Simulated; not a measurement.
A nudged elastic band was laid between two geometries of C3H7ClO (12 atoms, charge 0, multiplicity 1).

Computed with RKS BLYP-D4/def2-SVP.

```yaml
movable_images: 7
climbing_image: yes
spring: 5.0 eV/Å²
optimiser: quadratic models (default)
start_path: through a guess of the saddle point
force_threshold: 0.05 eV/Å
iteration_limit: 60
end_points: relaxed
```

First end point:

```xyz
12
Properties=species:S:1:pos:R:3
C -1.732 0.205 0.113
O -0.808 -0.873 0.058
C 0.442 -0.554 -0.540
C 1.393 0.112 0.468
Cl 3.009 0.448 -0.311
H -1.958 0.610 -0.903
H -1.381 1.054 0.747
H -2.668 -0.188 0.554
H 0.319 0.107 -1.431
H 0.890 -1.507 -0.888
H 1.567 -0.551 1.335
H 1.004 1.082 0.831
```

Last end point:

```xyz
12
Properties=species:S:1:pos:R:3
C -1.660 0.870 0.398
O -1.000 -0.638 -0.312
C 0.421 -0.509 -0.623
C 1.234 0.064 0.540
Cl 2.987 0.102 0.029
H -2.723 0.576 0.180
H -1.431 1.501 -0.506
H -1.084 -1.174 0.504
H 0.469 0.155 -1.504
H 0.793 -1.512 -0.914
H 1.164 -0.573 1.442
H 0.906 1.083 0.801
```

Task: What changes between the two ends?

Result: Bonds broken: C1–H8. Bonds formed: O2–H8. C3H7ClO becomes C2H5ClO + CH2.

Task: Give the energies along the band, and the barrier.

Result: It converged. The highest image is number 6 of 0 to 8, 360.8 kJ/mol above the first end and 7.0 kJ/mol above the last; the last end lies 353.7 kJ/mol above the first. The profile has 2 maxima (images 2, 6) with wells between them (image 3): this band takes more than one step, which may be the mechanism or a detour left from its start path. Neighbouring images differ by up to 2.4 eV, so the band resolves the path poorly. A vibrational analysis at the climbing image gives one clearly imaginary mode, 641i cm⁻¹: a first-order saddle point. The orbitals stay closed-shell, which can raise the energy where a bond breaks towards radicals; this wasn't checked here.

```json
{"image": "0", "path coordinate (Å)": "0.00", "energy (kJ/mol)": "0.0", "C1–H8 (Å)": "1.11", "O2–H8 (Å)": "2.04"}
{"image": "1", "path coordinate (Å)": "0.82", "energy (kJ/mol)": "2.3", "C1–H8 (Å)": "1.11", "O2–H8 (Å)": "2.05"}
{"image": "2", "path coordinate (Å)": "1.64", "energy (kJ/mol)": "7.1", "C1–H8 (Å)": "1.11", "O2–H8 (Å)": "2.08"}
{"image": "3", "path coordinate (Å)": "2.46", "energy (kJ/mol)": "4.3", "C1–H8 (Å)": "1.11", "O2–H8 (Å)": "2.12"}
{"image": "4", "path coordinate (Å)": "3.28", "energy (kJ/mol)": "6.4", "C1–H8 (Å)": "1.11", "O2–H8 (Å)": "2.10"}
{"image": "5", "path coordinate (Å)": "4.09", "energy (kJ/mol)": "129.6", "C1–H8 (Å)": "1.12", "O2–H8 (Å)": "1.69"}
{"image": "6", "path coordinate (Å)": "4.91", "energy (kJ/mol)": "360.8", "C1–H8 (Å)": "1.66", "O2–H8 (Å)": "1.02"}
{"image": "7", "path coordinate (Å)": "5.35", "energy (kJ/mol)": "355.1", "C1–H8 (Å)": "2.04", "O2–H8 (Å)": "0.98"}
{"image": "8", "path coordinate (Å)": "5.78", "energy (kJ/mol)": "353.7", "C1–H8 (Å)": "2.13", "O2–H8 (Å)": "0.98"}
```

Task: What is the geometry of the highest image?

Result: 
```xyz
12
Properties=species:S:1:pos:R:3
C -1.827 0.719 0.372
O -0.972 -0.760 -0.332
C 0.430 -0.542 -0.642
C 1.232 0.019 0.536
Cl 2.975 0.183 0.027
H -2.766 0.586 -0.219
H -1.266 1.514 -0.184
H -1.130 -0.758 0.679
H 0.467 0.152 -1.504
H 0.851 -1.519 -0.956
H 1.207 -0.664 1.407
H 0.875 1.014 0.851
```

The run took 4.5 min on 2 threads of Arm Neoverse V1, with other jobs on the host, peak memory 0.15 GiB.
